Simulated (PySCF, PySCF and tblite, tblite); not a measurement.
# C5H10: conformers and averaged spectra, part 2 of 4

PySCF and tblite. Atoms count from 0. The steps go on from the part before.

### 9 Shieldings, conformer 1: PBE0/pcSseg-1 in chloroform

What the job is given:

```
{"job": {"xc": "PBE0", "basis": "pcSseg-1", "solvent": "chloroform", "kind": "nmr", "pop": true}, "charge": 0, "multiplicity": 1}
C      2.004419     0.977820     0.679241
C      1.337958     0.094332    -0.065287
C      0.312297    -0.873466     0.434784
C     -1.063122    -0.687980    -0.212802
C     -1.717527     0.643336     0.119601
H      1.837251     1.052161     1.758988
H      2.742817     1.655448     0.242437
H      1.535100     0.061586    -1.145668
H      0.662358    -1.901061     0.229774
H      0.224218    -0.786000     1.531327
H     -1.718219    -1.516033     0.105591
H     -0.962190    -0.790292    -1.307934
H     -1.874119     0.748365     1.205501
H     -1.090581     1.489383    -0.202023
H     -2.698054     0.743748    -0.369958
```

Standard output:

```text
coarse grid: 11632 points
cycle   1  E = -196.1886715492  dE =  2.481e-01  |g| = 3.711e-01  |ddm| = 3.168e+00
cycle   2  E = -196.1863021833  dE =  2.369e-03  |g| = 3.945e-01  |ddm| = 6.370e-01
cycle   3  E = -196.2277642178  dE = -4.146e-02  |g| = 2.526e-02  |ddm| = 3.298e-01
cycle   4  E = -196.2278371357  dE = -7.292e-05  |g| = 1.757e-02  |ddm| = 3.248e-02
cycle   5  E = -196.2279084977  dE = -7.136e-05  |g| = 5.394e-03  |ddm| = 1.562e-02
cycle   6  E = -196.2279154684  dE = -6.971e-06  |g| = 1.354e-03  |ddm| = 4.430e-03
final grid: 109760 points
cycle   7  E = -196.2590943921  dE = -2.913e-05  |g| = 7.815e-03  |ddm| = 2.469e-02
cycle   8  E = -196.2590908319  dE =  3.560e-06  |g| = 8.729e-03  |ddm| = 1.294e-02
cycle   9  E = -196.2591106084  dE = -1.978e-05  |g| = 3.831e-04  |ddm| = 6.752e-03
cycle  10  E = -196.2591106401  dE = -3.170e-08  |g| = 1.420e-04  |ddm| = 4.236e-04
cycle  11  E = -196.2591106449  dE = -4.857e-09  |g| = 3.836e-05  |ddm| = 1.302e-04
cycle  12  E = -196.2591106452  dE = -2.839e-10  |g| = 1.912e-05  |ddm| = 4.188e-05
converged SCF energy = -196.2591106452

GIAO shielding tensors (ppm)
atom      isotropic    diamagn.    paramagn.     s11        s22        s33       span
  0 C       60.856     254.603    -193.747    -54.777     83.417    153.928    208.706
  1 C       34.405     256.842    -222.438    -87.178     38.817    151.575    238.753
  2 C      145.382     247.472    -102.090    132.982    145.800    157.364     24.383
  3 C      160.994     247.355     -86.361    156.191    158.353    168.438     12.247
  4 C      170.702     247.705     -77.003    158.124    170.008    183.974     25.850
  5 H       25.842      30.908      -5.066     22.363     25.385     29.778      7.414
  6 H       25.875      29.020      -3.145     22.785     25.004     29.837      7.052
  7 H       25.296      31.776      -6.480     22.862     25.161     27.864      5.001
  8 H       28.802      30.057      -1.255     24.494     27.375     34.538     10.044
  9 H       29.502      31.957      -2.455     26.205     28.792     33.510      7.305
 10 H       29.802      30.188      -0.386     25.069     28.249     36.090     11.021
 11 H       29.990      31.207      -1.216     25.661     28.554     35.757     10.096
 12 H       30.709      30.058       0.652     26.878     28.436     36.814      9.935
 13 H       30.235      30.847      -0.612     25.660     30.051     34.994      9.334
 14 H       30.259      28.537       1.722     25.817     27.527     37.432     11.615
```

It took 13 s on 1 thread of Intel Xeon Platinum 8375C at 2.90GHz, shared host; peak memory 0.8 GiB.

Key values: HOMO -7.36 eV, LUMO 0.41 eV; dipole 0.51 D.

### 10 Shieldings, conformer 2: PBE0/pcSseg-1 in chloroform

What the job is given:

```
{"job": {"xc": "PBE0", "basis": "pcSseg-1", "solvent": "chloroform", "kind": "nmr", "pop": false}, "charge": 0, "multiplicity": 1}
C     -2.592495    -0.083932    -0.416870
C     -1.546944     0.218807     0.353720
C     -0.168973     0.533014    -0.134857
C      0.889399    -0.442588     0.379937
C      2.292823    -0.106298    -0.097094
H     -2.505344    -0.111725    -1.508257
H     -3.573160    -0.311210     0.009429
H     -1.682081     0.230439     1.443780
H     -0.159164     0.546028    -1.238162
H      0.106762     1.554179     0.188910
H      0.616977    -1.463642     0.062954
H      0.863658    -0.455416     1.483805
H      2.354375    -0.117260    -1.197187
H      2.600105     0.897416     0.238326
H      3.033399    -0.825579     0.283960
```

Standard output:

```text
coarse grid: 11632 points
cycle   1  E = -196.1898232319  dE =  2.484e-01  |g| = 3.672e-01  |ddm| = 3.179e+00
cycle   2  E = -196.1894560317  dE =  3.672e-04  |g| = 3.810e-01  |ddm| = 6.251e-01
cycle   3  E = -196.2283108764  dE = -3.885e-02  |g| = 2.104e-02  |ddm| = 3.153e-01
cycle   4  E = -196.2283625584  dE = -5.168e-05  |g| = 1.490e-02  |ddm| = 3.005e-02
cycle   5  E = -196.2284175073  dE = -5.495e-05  |g| = 2.853e-03  |ddm| = 1.315e-02
cycle   6  E = -196.2284191427  dE = -1.635e-06  |g| = 1.349e-03  |ddm| = 2.753e-03
final grid: 109760 points
cycle   7  E = -196.2593531467  dE = -2.695e-05  |g| = 7.549e-03  |ddm| = 2.138e-02
cycle   8  E = -196.2593504287  dE =  2.718e-06  |g| = 8.322e-03  |ddm| = 1.237e-02
cycle   9  E = -196.2593683262  dE = -1.790e-05  |g| = 5.025e-04  |ddm| = 6.322e-03
cycle  10  E = -196.2593683827  dE = -5.650e-08  |g| = 1.753e-04  |ddm| = 4.907e-04
cycle  11  E = -196.2593683893  dE = -6.631e-09  |g| = 6.478e-05  |ddm| = 1.554e-04
cycle  12  E = -196.2593683904  dE = -1.052e-09  |g| = 1.319e-05  |ddm| = 5.790e-05
cycle  13  E = -196.2593683904  dE = -4.241e-11  |g| = 1.044e-06  |ddm| = 1.115e-05
converged SCF energy = -196.2593683904

GIAO shielding tensors (ppm)
atom      isotropic    diamagn.    paramagn.     s11        s22        s33       span
  0 C       63.143     254.436    -191.294    -49.276     84.992    153.712    202.988
  1 C       33.915     255.933    -222.018    -91.760     40.059    153.445    245.204
  2 C      143.287     248.566    -105.279    124.813    140.250    164.797     39.984
  3 C      157.619     248.265     -90.646    146.309    155.935    170.613     24.304
  4 C      168.454     245.726     -77.273    157.744    161.530    186.086     28.342
  5 H       25.856      31.054      -5.198     22.631     25.195     29.742      7.111
  6 H       25.988      28.335      -2.347     23.195     24.933     29.835      6.640
  7 H       25.094      31.110      -6.016     22.776     24.361     28.145      5.369
  8 H       29.433      32.987      -3.555     25.808     29.518     32.972      7.164
  9 H       29.217      31.499      -2.283     25.519     28.786     33.345      7.825
 10 H       30.180      31.868      -1.688     25.872     29.745     34.923      9.051
 11 H       29.879      31.642      -1.762     25.297     29.383     34.957      9.660
 12 H       30.321      29.311       1.010     26.210     28.581     36.170      9.960
 13 H       30.349      28.993       1.356     26.459     28.358     36.229      9.770
 14 H       30.031      27.723       2.308     25.639     27.310     37.144     11.504
```

It took 12 s on 1 thread of Intel Xeon Platinum 8375C at 2.90GHz, shared host; peak memory 0.8 GiB.

Key values: HOMO -7.37 eV, LUMO 0.44 eV; dipole 0.51 D.

### 11 Shieldings, conformer 3: PBE0/pcSseg-1 in chloroform

What the job is given:

```
{"job": {"xc": "PBE0", "basis": "pcSseg-1", "solvent": "chloroform", "kind": "nmr", "pop": false}, "charge": 0, "multiplicity": 1}
C     -2.436988     0.357165    -0.397886
C     -1.203423     0.650770     0.016562
C     -0.312292    -0.272600     0.787805
C      0.953766    -0.695183     0.034118
C      1.912198     0.444958    -0.276151
H     -2.892911    -0.613905    -0.177053
H     -3.038501     1.071302    -0.966613
H     -0.792819     1.638615    -0.227345
H     -0.011550     0.220369     1.731067
H     -0.883404    -1.170706     1.073932
H      0.658032    -1.198113    -0.902318
H      1.476856    -1.456509     0.636857
H      1.458817     1.193511    -0.944028
H      2.223366     0.967174     0.643328
H      2.822911     0.075971    -0.771519
```

Standard output:

```text
coarse grid: 11632 points
cycle   1  E = -196.1883033076  dE =  2.461e-01  |g| = 3.687e-01  |ddm| = 3.171e+00
cycle   2  E = -196.1868724855  dE =  1.431e-03  |g| = 3.874e-01  |ddm| = 6.296e-01
cycle   3  E = -196.2269909102  dE = -4.012e-02  |g| = 2.478e-02  |ddm| = 3.236e-01
cycle   4  E = -196.2270550773  dE = -6.417e-05  |g| = 1.801e-02  |ddm| = 3.298e-02
cycle   5  E = -196.2271313452  dE = -7.627e-05  |g| = 5.134e-03  |ddm| = 1.589e-02
cycle   6  E = -196.2271375745  dE = -6.229e-06  |g| = 1.368e-03  |ddm| = 4.107e-03
final grid: 109760 points
cycle   7  E = -196.2581609990  dE = -2.900e-05  |g| = 7.848e-03  |ddm| = 2.449e-02
cycle   8  E = -196.2581576014  dE =  3.398e-06  |g| = 8.722e-03  |ddm| = 1.301e-02
cycle   9  E = -196.2581773808  dE = -1.978e-05  |g| = 3.905e-04  |ddm| = 6.753e-03
cycle  10  E = -196.2581774134  dE = -3.263e-08  |g| = 1.533e-04  |ddm| = 4.268e-04
cycle  11  E = -196.2581774190  dE = -5.588e-09  |g| = 4.252e-05  |ddm| = 1.346e-04
cycle  12  E = -196.2581774193  dE = -3.566e-10  |g| = 2.055e-05  |ddm| = 4.242e-05
converged SCF energy = -196.2581774193

GIAO shielding tensors (ppm)
atom      isotropic    diamagn.    paramagn.     s11        s22        s33       span
  0 C       62.089     254.200    -192.111    -50.341     83.511    153.096    203.437
  1 C       35.380     257.051    -221.671    -95.187     37.189    164.138    259.325
  2 C      145.597     247.381    -101.784    135.262    146.014    155.515     20.253
  3 C      157.713     247.032     -89.319    150.303    153.761    169.075     18.772
  4 C      170.853     247.446     -76.593    156.661    171.242    184.656     27.995
  5 H       25.853      30.674      -4.821     22.517     25.250     29.792      7.275
  6 H       25.916      28.944      -3.028     23.040     24.859     29.850      6.810
  7 H       24.816      32.074      -7.258     22.123     23.304     29.022      6.899
  8 H       29.267      30.767      -1.501     25.958     28.016     33.826      7.868
  9 H       29.138      31.803      -2.664     25.124     28.258     34.034      8.910
 10 H       30.099      31.359      -1.260     25.752     29.367     35.177      9.425
 11 H       29.686      30.395      -0.710     24.500     28.732     35.825     11.325
 12 H       30.047      30.516      -0.469     25.390     29.289     35.462     10.072
 13 H       30.506      29.605       0.901     26.835     28.233     36.450      9.615
 14 H       30.168      28.270       1.898     25.752     27.509     37.243     11.492
```

Wall time 12 s (1 thread of Intel Xeon Platinum 8375C at 2.90GHz, shared host); peak memory 0.8 GiB.

Key values: HOMO -7.37 eV, LUMO 0.37 eV; dipole 0.52 D.

### 12 Shieldings, conformer 4: PBE0/pcSseg-1 in chloroform

What the job is given:

```
{"job": {"xc": "PBE0", "basis": "pcSseg-1", "solvent": "chloroform", "kind": "nmr", "pop": false}, "charge": 0, "multiplicity": 1}
C      2.185486    -0.840602     0.205535
C      1.576266    -0.094056    -0.717593
C      0.142816     0.338485    -0.720166
C     -0.705258    -0.124316     0.453668
C     -2.144089     0.359359     0.370615
H      1.661991    -1.221396     1.086859
H      3.242762    -1.101143     0.111872
H      2.166622     0.252455    -1.575440
H      0.113176     1.443139    -0.783725
H     -0.320907    -0.000555    -1.666294
H     -0.247841     0.228462     1.394087
H     -0.685486    -1.226629     0.504160
H     -2.196825     1.459984     0.352896
H     -2.638295    -0.006742    -0.543826
H     -2.738239     0.013052     1.229609
```

Standard output:

```text
coarse grid: 11632 points
cycle   1  E = -196.1882370339  dE =  2.604e-01  |g| = 3.734e-01  |ddm| = 3.213e+00
cycle   2  E = -196.1861864309  dE =  2.051e-03  |g| = 3.954e-01  |ddm| = 6.469e-01
cycle   3  E = -196.2278470024  dE = -4.166e-02  |g| = 2.236e-02  |ddm| = 3.286e-01
cycle   4  E = -196.2278981493  dE = -5.115e-05  |g| = 1.692e-02  |ddm| = 3.016e-02
cycle   5  E = -196.2279658786  dE = -6.773e-05  |g| = 3.783e-03  |ddm| = 1.365e-02
cycle   6  E = -196.2279688264  dE = -2.948e-06  |g| = 1.474e-03  |ddm| = 3.464e-03
final grid: 109760 points
cycle   7  E = -196.2589052850  dE = -3.532e-05  |g| = 8.311e-03  |ddm| = 3.048e-02
cycle   8  E = -196.2588994012  dE =  5.884e-06  |g| = 9.624e-03  |ddm| = 1.477e-02
cycle   9  E = -196.2589237081  dE = -2.431e-05  |g| = 9.938e-04  |ddm| = 7.889e-03
cycle  10  E = -196.2589239478  dE = -2.396e-07  |g| = 2.220e-04  |ddm| = 8.289e-04
cycle  11  E = -196.2589239591  dE = -1.135e-08  |g| = 6.622e-05  |ddm| = 2.033e-04
cycle  12  E = -196.2589239601  dE = -1.040e-09  |g| = 1.638e-05  |ddm| = 6.012e-05
cycle  13  E = -196.2589239602  dE = -6.418e-11  |g| = 7.499e-07  |ddm| = 1.451e-05
converged SCF energy = -196.2589239602

GIAO shielding tensors (ppm)
atom      isotropic    diamagn.    paramagn.     s11        s22        s33       span
  0 C       66.177     255.791    -189.613    -47.686     77.392    168.825    216.511
  1 C       34.724     254.960    -220.235    -89.887     38.373    155.687    245.574
  2 C      147.171     249.492    -102.321    132.788    139.975    168.749     35.961
  3 C      164.132     248.811     -84.679    162.276    162.787    167.333      5.057
  4 C      169.082     245.191     -76.109    158.441    162.438    186.367     27.926
  5 H       25.992      32.366      -6.374     23.127     24.319     30.531      7.404
  6 H       25.928      28.165      -2.237     23.624     24.964     29.195      5.571
  7 H       24.827      29.658      -4.831     22.896     24.226     27.358      4.462
  8 H       29.261      31.514      -2.253     24.930     28.914     33.939      9.008
  9 H       29.261      31.421      -2.160     24.930     28.914     33.939      9.009
 10 H       29.908      32.591      -2.682     24.981     29.708     35.036     10.055
 11 H       29.910      32.493      -2.583     24.985     29.707     35.038     10.053
 12 H       30.327      29.023       1.305     26.326     28.251     36.406     10.080
 13 H       30.327      28.953       1.374     26.326     28.250     36.406     10.080
 14 H       29.987      27.979       2.008     25.368     27.506     37.086     11.718
```

Run time: 12 s. Hardware: 1 thread of Intel Xeon Platinum 8375C at 2.90GHz, shared host; peak memory 0.8 GiB.

In short: HOMO -7.34 eV, LUMO 0.54 eV; dipole 0.56 D.

### 13 Shieldings, conformer 5: PBE0/pcSseg-1 in chloroform

What the job is given:

```
{"job": {"xc": "PBE0", "basis": "pcSseg-1", "solvent": "chloroform", "kind": "nmr", "pop": false}, "charge": 0, "multiplicity": 1}
C      1.696620     0.919872    -0.413931
C      1.520878    -0.029082     0.507471
C      0.328506    -0.925578     0.671224
C     -0.919276    -0.567966    -0.128800
C     -1.636876     0.680442     0.365799
H      0.932035     1.156741    -1.159179
H      2.621866     1.499950    -0.456871
H      2.334399    -0.210110     1.221475
H      0.648657    -1.952371     0.414020
H      0.073897    -0.977137     1.745755
H     -1.613458    -1.423277    -0.088816
H     -0.653516    -0.456714    -1.193967
H     -1.985439     0.548839     1.402648
H     -0.979475     1.562206     0.351386
H     -2.517870     0.907762    -0.253537
```

Standard output:

```text
coarse grid: 11632 points
cycle   1  E = -196.1856127594  dE =  2.572e-01  |g| = 3.761e-01  |ddm| = 3.196e+00
cycle   2  E = -196.1815741321  dE =  4.039e-03  |g| = 4.073e-01  |ddm| = 6.556e-01
cycle   3  E = -196.2255941876  dE = -4.402e-02  |g| = 2.339e-02  |ddm| = 3.427e-01
cycle   4  E = -196.2256829880  dE = -8.880e-05  |g| = 1.270e-02  |ddm| = 2.938e-02
cycle   5  E = -196.2257193991  dE = -3.641e-05  |g| = 4.057e-03  |ddm| = 1.165e-02
cycle   6  E = -196.2257230500  dE = -3.651e-06  |g| = 1.174e-03  |ddm| = 3.512e-03
final grid: 109760 points
cycle   7  E = -196.2572702782  dE = -3.611e-05  |g| = 8.279e-03  |ddm| = 2.565e-02
cycle   8  E = -196.2572636324  dE =  6.646e-06  |g| = 9.752e-03  |ddm| = 1.462e-02
cycle   9  E = -196.2572884604  dE = -2.483e-05  |g| = 1.032e-03  |ddm| = 7.980e-03
cycle  10  E = -196.2572887092  dE = -2.488e-07  |g| = 2.668e-04  |ddm| = 8.698e-04
cycle  11  E = -196.2572887266  dE = -1.741e-08  |g| = 5.804e-05  |ddm| = 2.342e-04
cycle  12  E = -196.2572887273  dE = -7.376e-10  |g| = 2.024e-05  |ddm| = 5.854e-05
converged SCF energy = -196.2572887273

GIAO shielding tensors (ppm)
atom      isotropic    diamagn.    paramagn.     s11        s22        s33       span
  0 C       65.570     256.433    -190.863    -51.158     77.143    170.724    221.882
  1 C       37.186     255.576    -218.390    -88.539     43.274    156.824    245.362
  2 C      149.627     247.891     -98.264    137.823    147.677    163.381     25.558
  3 C      166.000     247.583     -81.584    156.486    166.305    175.208     18.722
  4 C      171.308     247.632     -76.324    155.597    171.604    186.722     31.125
  5 H       25.898      32.637      -6.739     22.799     24.612     30.283      7.483
  6 H       25.803      28.681      -2.878     23.333     25.004     29.070      5.737
  7 H       25.032      29.743      -4.711     23.025     24.698     27.374      4.349
  8 H       28.914      29.908      -0.993     24.150     27.435     35.158     11.008
  9 H       29.335      30.719      -1.384     25.219     28.522     34.263      9.045
 10 H       29.846      30.298      -0.452     24.586     28.515     36.436     11.850
 11 H       29.539      32.043      -2.504     26.288     27.675     34.653      8.366
 12 H       30.668      29.622       1.047     26.573     28.339     37.094     10.521
 13 H       29.967      31.012      -1.045     24.859     30.331     34.711      9.852
 14 H       30.277      28.914       1.363     25.922     27.487     37.422     11.500
```

It took 12 s on 1 thread of Intel Xeon Platinum 8375C at 2.90GHz, shared host; peak memory 0.8 GiB.

In short: HOMO -7.29 eV, LUMO 0.48 eV; dipole 0.59 D.

[end of part 2 of 4]
